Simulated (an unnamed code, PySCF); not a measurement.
Dimer: NH3 (SMILES N) (first 4 atoms) with C2H4 (SMILES C=C); geometry from B3LYP-D3(BJ)/def2-TZVP, rigid monomers moved along the line of their centres of mass till N1···H10 is 2.87 Å.
(charge 0, multiplicity 1):
```xyz
10

N      0.12296    -0.08712    -0.16612
H      0.32890     0.70779    -0.76038
H      0.72357    -0.84903    -0.45979
H     -0.83350    -0.36547    -0.35436
C     -0.44972    -0.29472     4.51539
C      0.34448     0.43867     3.74796
H     -1.14059    -1.01405     4.09074
H     -0.44543    -0.21016     5.59594
H      1.03277     1.15580     4.18186
H      0.33759     0.35040     2.66667
```

Counterpoise-corrected where a basis set is named; no monomer relaxation.

Frozen-core correlation. CBS(a, b) extrapolates the correlation energy as X⁻³ and adds the Hartree–Fock energy of set b.

Codes used: unnamed code (Gaussian orbitals); PySCF for the dispersion terms. Each number belongs to the level named beside it.

PBE/def2-TZVPPD gives -1.10 kcal/mol for the interaction energy.

Task: Predict the shift from PBE, with its sign, for: PBE-D3(BJ)/def2-TZVPPD, r2SCAN/def2-TZVPPD, B3LYP/def2-TZVPPD, wB97M-V/def2-TZVPPD, MP2/CBS(aug-cc-pVDZ, aug-cc-pVTZ), MP2/CBS(aug-cc-pVDZ, aug-cc-pVTZ) + ΔCCSD(T)/aug-cc-pVDZ.

Result: PBE-D3(BJ)/def2-TZVPPD -0.35; r2SCAN/def2-TZVPPD 0.23; B3LYP/def2-TZVPPD 0.40; wB97M-V/def2-TZVPPD -0.08; MP2/CBS(aug-cc-pVDZ, aug-cc-pVTZ) -0.10; MP2/CBS(aug-cc-pVDZ, aug-cc-pVTZ) + ΔCCSD(T)/aug-cc-pVDZ -0.12 kcal/mol. 2 of 6 lie above PBE; the widest gap is to B3LYP/def2-TZVPPD.

The unnamed code is an electronic-structure program.
